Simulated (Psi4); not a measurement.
# CH5BO (BH2(OMe)): PBE0/aug-cc-pVDZ

Aim: the energy change on altering one bond length of CH5BO (BH2(OMe)) at PBE0/aug-cc-pVDZ, from 2 runs. The job is set up through a QCSchema input.

The results are computed with Psi4 1.11.

1 further run of the same task is left out (set aside as unsound or not needed).

**1. The molecule**

CH5BO has 8 atoms, charge 0, and is taken as a singlet. As SMILES, `[H]B([H])OC`. The coordinates come from a GFN2-xTB relaxation.

Bond lengths: B1–O4 1.321 Å, O4–C5 1.404 Å, B1–H2 1.183 Å, B1–H3 1.172 Å, C5–H6 1.092 Å, C5–H7 1.093 Å, C5–H8 1.094 Å. Angles: B1–O4–C5 124.9°, H2–B1–O4 122.5°, H3–B1–O4 115.3°, O4–C5–H6 108.6°, O4–C5–H7 108.8°, O4–C5–H8 111.9°, H2–B1–H3 122.2°, H6–C5–H7 108.8°, H6–C5–H8 109.5°, H7–C5–H8 109.3°.

**2. The energy at PBE0/aug-cc-pVDZ**

input.json reads:

```json
{
  "schema_name": "qcschema_input",
  "schema_version": 1,
  "molecule": {
    "schema_name": "qcschema_molecule",
    "schema_version": 2,
    "symbols": ["B", "H", "H", "O", "C", "H", "H", "H"],
    "geometry": [0.8231836, 1.90157471, 1.49420645, 2.96550941, 1.45764025, 1.03902812, 0.22194833, 3.54837654, 2.84800624, -1.05669705, 0.58660878, 0.51166225, -0.77238776, -1.46529364, -1.14702596, -1.89783305, -1.10448823, -2.83959696, -1.48660975, -3.16933527, -0.22412152, 1.20286737, -1.75508314, -1.6821775],
    "molecular_charge": 0,
    "molecular_multiplicity": 1,
    "fix_symmetry": "c1",
    "fix_com": true,
    "fix_orientation": true
  },
  "driver": "energy",
  "model": {
    "method": "pbe0",
    "basis": "aug-cc-pVDZ"
  },
  "keywords": {
    "puream": true,
    "e_convergence": 1e-09,
    "d_convergence": 1e-08,
    "scf_type": "pk",
    "dft_radial_points": 99,
    "dft_spherical_points": 590,
    "scf_properties": ["QUADRUPOLE", "DIPOLE", "LOWDIN_CHARGES"]
  }
}
```

On the command line:

```bash
$ psi4 --qcschema input.json -n 1 --memory 1600MB
```

stdout:

```text
[...]
  Running in c1 symmetry.
[...]
  Nuclear repulsion =   70.900486189169953
[...]
  Multiplicity = 1
[...]
  Nalpha       = 12
  Nbeta        = 12
[...]
    Number of basis functions: 114
[...]
   @RKS iter   1:  -140.83980439184580   -5.00564e-01   5.61595e-03 DIIS/ADIIS
[...]
   @RKS iter  10:  -141.04427844520751   -8.58336e-12   6.49889e-09 DIIS
[...]
    Orbital Energies [Eh]
    ---------------------
    Doubly Occupied:
       1A    -19.252962     2A    -10.288150     3A     -6.794438
       4A     -1.087464     5A     -0.735650     6A     -0.563249
       7A     -0.492997     8A     -0.484840     9A     -0.443674
      10A     -0.375128    11A     -0.345527    12A     -0.312516
[...]
  @RKS Final Energy:  -141.04427844520751
   => Energetics <=
    Nuclear Repulsion Energy =             70.9004861891699534
    One-Electron Energy =                -330.8072828269094430
    Two-Electron Energy =                 133.8881788021607804
    DFT Exchange-Correlation Energy =     -15.0256606096288010
    Empirical Dispersion Energy =           0.0000000000000000
    VV10 Nonlocal Energy =                  0.0000000000000000
    Total Energy =                       -141.0442784452075102
[...]
 Multipole Moments:
 ------------------------------------------------------------------------------------
     Multipole            Electronic (a.u.)      Nuclear  (a.u.)        Total (a.u.)
 ------------------------------------------------------------------------------------
 L = 1.  Multiply by 2.5417464519 to convert [e a0] to [Debye]
 Dipole X            :          8.0228014           -7.9661026            0.0566987
 Dipole Y            :         -4.9053627            4.3860921           -0.5192706
 Dipole Z            :         -4.2391564            3.8233129           -0.4158436
 Magnitude           :                                                    0.6676695
 L = 2.  Multiply by 1.3450342976 to convert [e a0^2] to [Debye ang]
 Quadrupole XX       :        -47.7761137           32.0026984          -15.7734153
 Quadrupole XY       :        -19.0237577           19.4652015            0.4414438
[...]
```

The result, in JSON:

```text
{
 "driver": "energy",
 "model": {
  "method": "pbe0",
  "basis": "aug-cc-pVDZ"
 },
 "success": true,
 "return_result": -141.0442784452075,
 "properties": {
  "calcinfo_nbasis": 114,
  "calcinfo_nmo": 114,
  "calcinfo_nalpha": 12,
  "calcinfo_nbeta": 12,
  "calcinfo_natom": 8,
  "nuclear_repulsion_energy": 70.90048618916995,
  "return_energy": -141.0442784452075,
  "scf_one_electron_energy": -330.80728282690944,
  "scf_two_electron_energy": 133.88817880216078,
  "scf_xc_energy": -15.025660609628801,
  "scf_dipole_moment": [0.056698736451886944, -0.5192705879150656, -0.41584355371481596],
  "scf_total_energy": -141.0442784452075,
  "scf_iterations": 10
 }
}
```

Wall time 19 s (1 thread of Intel Xeon 6975P-C (Granite Rapids), shared host); peak memory 0.68 GiB.

**3. The distorted shape at the same level**

job.json reads:

```json
{
  "schema_name": "qcschema_input",
  "schema_version": 1,
  "molecule": {
    "schema_name": "qcschema_molecule",
    "schema_version": 2,
    "symbols": ["B", "H", "H", "O", "C", "H", "H", "H"],
    "geometry": [0.7805476, 2.20928826, 1.7429511, 2.92287341, 1.7653538, 1.28777276, 0.17931233, 3.85609009, 3.09675089, -1.09933306, 0.89432234, 0.7604069, -0.77238776, -1.46529364, -1.14702596, -1.89783305, -1.10448823, -2.83959696, -1.48660975, -3.16933527, -0.22412152, 1.20286737, -1.75508314, -1.6821775],
    "molecular_charge": 0,
    "molecular_multiplicity": 1,
    "fix_symmetry": "c1",
    "fix_com": true,
    "fix_orientation": true
  },
  "driver": "energy",
  "model": {
    "method": "pbe0",
    "basis": "aug-cc-pVDZ"
  },
  "keywords": {
    "reference": "rks",
    "puream": true,
    "e_convergence": 1e-09,
    "d_convergence": 1e-08,
    "scf_type": "pk",
    "dft_radial_points": 99,
    "dft_spherical_points": 590,
    "scf_properties": ["QUADRUPOLE", "MAYER_INDICES", "MULLIKEN_CHARGES"]
  }
}
```

On the command line:

```bash
$ psi4 --qcschema job.json -n 1 --memory 1600MB
```

stdout:

```text
[...]
  Running in c1 symmetry.
[...]
  Nuclear repulsion =   67.232981422240499
[...]
  Multiplicity = 1
[...]
  Nalpha       = 12
  Nbeta        = 12
[...]
    Number of basis functions: 114
[...]
   @RKS iter   1:  -140.84606231722486   -7.49266e-01   5.23628e-03 DIIS/ADIIS
[...]
   @RKS iter  10:  -141.02685805498476   -1.43814e-11   7.94784e-09 DIIS
[...]
    Orbital Energies [Eh]
    ---------------------
    Doubly Occupied:
       1A    -19.251337     2A    -10.307271     3A     -6.787489
       4A     -1.037739     5A     -0.736611     6A     -0.536177
       7A     -0.469546     8A     -0.463628     9A     -0.436899
      10A     -0.390089    11A     -0.356733    12A     -0.302226
[...]
  @RKS Final Energy:  -141.02685805498476
   => Energetics <=
    Nuclear Repulsion Energy =             67.2329814222404991
    One-Electron Energy =                -323.6848941510359055
    Two-Electron Energy =                 130.3822630980798749
    DFT Exchange-Correlation Energy =     -14.9572084242692824
    Empirical Dispersion Energy =           0.0000000000000000
    VV10 Nonlocal Energy =                  0.0000000000000000
    Total Energy =                       -141.0268580549847854
[...]
 Multipole Moments:
 ------------------------------------------------------------------------------------
     Multipole            Electronic (a.u.)      Nuclear  (a.u.)        Total (a.u.)
 ------------------------------------------------------------------------------------
 L = 1.  Multiply by 2.5417464519 to convert [e a0] to [Debye]
 Dipole X            :          8.6777941           -8.6056427            0.0721514
 Dipole Y            :         -9.7230102            9.0017954           -0.7212147
 Dipole Z            :         -8.1337661            7.5544826           -0.5792835
 Magnitude           :                                                    0.9278609
 L = 2.  Multiply by 1.3450342976 to convert [e a0^2] to [Debye ang]
 Quadrupole XX       :        -48.0534128           32.1280459          -15.9253668
 Quadrupole XY       :        -17.5074241           18.0955745            0.5881503
[...]
  Mulliken Charges: (a.u.)
   Center  Symbol    Alpha    Beta     Spin     Total
       1     B     2.95210  2.95210  0.00000 -0.90420
       2     H     0.32577  0.32577  0.00000  0.34846
       3     H     0.16271  0.16271  0.00000  0.67457
       4     O     4.25481  4.25481  0.00000 -0.50962
       5     C     2.55745  2.55745  0.00000  0.88510
       6     H     0.56930  0.56930  0.00000 -0.13860
       7     H     0.56747  0.56747  0.00000 -0.13494
       8     H     0.61038  0.61038  0.00000 -0.22076
   Total alpha = 12.00000, Total beta = 12.00000, Total charge = -0.00000
[...]
```

The result, in JSON:

```text
{
 "driver": "energy",
 "model": {
  "method": "pbe0",
  "basis": "aug-cc-pVDZ"
 },
 "success": true,
 "return_result": -141.02685805498476,
 "properties": {
  "calcinfo_nbasis": 114,
  "calcinfo_nmo": 114,
  "calcinfo_nalpha": 12,
  "calcinfo_nbeta": 12,
  "calcinfo_natom": 8,
  "nuclear_repulsion_energy": 67.2329814222405,
  "return_energy": -141.02685805498476,
  "scf_one_electron_energy": -323.6848941510359,
  "scf_two_electron_energy": 130.38226309807987,
  "scf_xc_energy": -14.957208424269282,
  "scf_dipole_moment": [0.07215139259718839, -0.7212147438993082, -0.5792835231833742],
  "scf_total_energy": -141.02685805498476,
  "scf_iterations": 10
 }
}
```

Wall time 19 s (1 thread of Intel Xeon 6975P-C (Granite Rapids), shared host); peak memory 0.69 GiB.

**4. What came out**

At PBE0/aug-cc-pVDZ:

| quantity | value |
| --- | --- |
| first shape: total energy | -141.04428 Eh |
| first shape: dipole moment | 1.70 D |
| first shape: HOMO energy | -8.50 eV |
| first shape: LUMO energy | -0.42 eV |
| first shape: HOMO–LUMO gap | 8.08 eV |
| distorted shape: total energy | -141.02686 Eh |
| distorted shape: dipole moment | 2.36 D |
| distorted shape: HOMO energy | -8.22 eV |
| distorted shape: LUMO energy | -0.21 eV |
| distorted shape: HOMO–LUMO gap | 8.01 eV |
| energy change with the O4–C5 bond stretched from 1.404 to 1.615 Å | 0.474 eV |

In words: With the O4–C5 bond stretched from 1.404 to 1.615 Å the energy rises by 0.47 eV (45.7 kJ/mol). The first shape isn't relaxed at this level, so the change isn't measured from a minimum.
